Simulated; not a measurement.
The input (input.yaml):

```yaml
crystal:
  periodic: [false, false, false]
  atoms:
    - { symbol: Si, position_ang: [0.0, 0.0, 0.0] }
    - { symbol: H, position_ang: [0.0, 0.0, 1.81] }
    - { symbol: H, position_ang: [1.3768, 0.0, -0.4862] }
    - { symbol: H, position_ang: [-0.6877, 1.1914, -0.4862] }
    - { symbol: Cl, position_ang: [-1.0032, -1.7381, -0.7093] }
    - { symbol: "N", position_ang: [0.7889, -1.8507, 0.6685] }
    - { symbol: H, position_ang: [0.253, -2.7488, 0.4953] }
    - { symbol: H, position_ang: [1.7191, -1.8781, 1.1759] }
    - { symbol: H, position_ang: [0.3892, -0.9132, 1.7642] }
basis:
  gaussian: { orbitals: def2-SVP }
hamiltonian:
  xc: b3lyp
  dispersion: d4
relax:
  f_tol: 0.15
  max_steps: 25
  restrain:
    - { distance: [0, 5], at: 1.82, k: 30.0 }
    - { distance: [8, 1], at: 0.66, k: 30.0 }
    - { distance: [0, 1], at: 2.66, k: 30.0 }
    - { distance: [8, 5], at: 2.26, k: 30.0 }
```

Command:

```bash
$ dft run input.yaml --threads 1 --pin off --max-ram 2048MiB --backend cpu --events-out ev --progress --plain --runs-dir out
```

Hardware: 1 thread of Arm Neoverse V2, on a shared host.

**Question.** Roughly how long does this run take, and how much memory?

**Answer.** 58 s, with a peak of 0.15 GiB, for 17 ionic steps.
